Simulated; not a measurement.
**Relaxing ReOs3**

Level of theory: DFT PBE, scalar-relativistic, plane waves, PAW.

ReOs3 was placed on the Cu3Au (L1_2) structure type (Pm-3m, No. 221), with Re in place of Au, Os in place of Cu, at a guessed volume.

Input of the last, converged step (default PAW datasets):

```yaml
crystal:
  lattice:
    - [3.8668548669, 0.0, 0.0]
    - [0.0, 3.8668548669, 0.0]
    - [0.0, 0.0, 3.8668548669]
  atoms:
    - { symbol: Re, position: [0.0, 0.0, 0.0] }
    - { symbol: Os, position: [0.0, 0.5, 0.5] }
    - { symbol: Os, position: [0.5, 0.0, 0.5] }
    - { symbol: Os, position: [0.5, 0.5, 0.0] }
basis:
  ecutwfc: 420
kpoints:
  mp_grid: { grid: [12, 12, 12] }
hamiltonian:
  xc: pbe
scf:
  occupations: { method: gaussian, width: 0.1 }
output:
  forces: true
  stress: true
  eigenvalues: true
relax:
  adjacent_minimum: "off"
  f_tol: 0.01
  max_steps: 80
  cell: { stress_tol: 0.05 }
```

Launched as:

```bash
dft run input.yaml --threads 1 --pin off --max-ram 2560MiB --backend cpu --events-out ev --progress --plain --runs-dir out
```

The run took 29 s on 1 thread of Arm Neoverse V2, with other jobs on the host, peak memory 0.43 GiB.

End of the output:

```
SCF converged after 7 iterations
Free energy (F): -45021.439454 eV
Harris-Foulkes:  -45021.439454 eV  (|F-HF|=7.28e-12)
Internal energy: -45021.423654 eV  (E = F + TS)
E sigma→0 (E₀):  -45021.431554 eV
Entropy (-TS):   -0.015800 eV (-3.950 meV/atom)
Fermi energy:    24.870397 eV
--- Per-component energies (eV) ---
  E_band       = -303.690369
  E_kinetic    = 2224.881803
  E_local      = -3199.080209  (includes V_loc(G=0)·N_el)
  E_nonlocal   = 42.503821
  E_hartree    = 1277.626715
  E_xc         = -1203.718686
  E_vxc        = -1155.770960  (∫ρ·V_xc dr)
  E_paw        = -35694.076896  (= ΣΔE_a)
  E_vpaw       = -771.477971  (= ΣTr[D̂ρ^β])
  E_aug_tail   = -0.000284  (compensation charges beyond the density's cutoff)
  E_ewald      = -8469.559920
  E_smearing   = -0.015800  (= −TS)
  E_closure    = 0.000000  (closes the sum)
  Σ components = -45021.439454   (vs F -45021.439454, Δ=0.00e0)
--- Forces (eV/Å), atoms counted from 1 ---
  atom   1  Re     0.00000000     0.00000000     0.00000000
  atom   2  Os     0.00000000     0.00000000     0.00000000
  atom   3  Os     0.00000000     0.00000000     0.00000000
  atom   4  Os     0.00000000     0.00000000     0.00000000
  max |Σ_I F_I| component: 1.10e-29 eV/Å
--- Stress (GPa, compression-positive) ---
       -0.004570       0.000000       0.000000
        0.000000      -0.004570       0.000000
        0.000000       0.000000      -0.004570
  P = ⅓ Tr σ = -0.0046 GPa (-0.046 kbar)
--- Relaxed structure (3 steps of the walk, 2 accepted, 1 SCFs on fresh bases) ---
  F+E_penalty+E_count = -45021.43945433 eV   max|allowed force component| = 4.733e-30 eV/Å   (the final SCF, on the basis selected at the relaxed cell)
  cell:  # Å, volume = 57.9041 Å³
    - [3.868742, 0.000000, 0.0]
    - [0.000000, 3.868742, 0.0]
    - [0.0, 0.0, 3.868742]
  atoms:
    - { symbol: Re, position: [0.000000, 0.000000, 0.000000] }
    - { symbol: Os, position: [0.000000, 0.5, 0.5] }
    - { symbol: Os, position: [0.5, 0.000000, 0.5] }
    - { symbol: Os, position: [0.5, 0.5, 0.000000] }
```

Absolute energies hang on the potentials; compare differences alone.

The result has space group Pm-3m (No. 221). Re is coordinated by 12 Os at 2.74 Å; around Os lie 4 Re at 2.74 Å and 8 Os at 2.74 Å.

Against the elements it lies at 0.07 eV/atom. The zero of energy is the elements' standard structures at the same level; no fitted shifts are applied.

The k mesh leaves about 4 meV/atom of noise in metals. Spin–orbit coupling is left out.

A later test with randomly moved atoms came back to it.